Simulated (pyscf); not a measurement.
## Routes from H₂P–PH₂ + H₂O

Candidate steps break at most two bonds and form at most two. Each was searched with GFN2-xTB (tblite) first. PySCF, gas phase, ωB97X-D3(BJ)/def2-SVP geometries. Energies: ωB97M-D3(BJ)/def2-TZVP, kJ/mol, from the separated reactants, singlet surface; ΔG‡ with ideal gas, 1 atm, RRHO with modes under 100 cm⁻¹ raised to 100, one conformer, R ln 2 for chiral ones without a mode under 150 cm⁻¹.

```csv
products,type,ΔE‡,ΔE,ΔG‡ 298 K,ΔG‡ 900 K,ν‡ (cm⁻¹)
HO–PH₂ + PH₃,four-centre exchange,234.9,+10.1,274.1,358.9,409i
HO–PH–PH₂ + H₂,four-centre exchange,265.8,+21.4,300.9,393.2,1246i
```

Plain bond fissions and candidates not yet searched are not listed, and one of them may be faster. Each barrier is that of the saddle found; lower ones may exist.
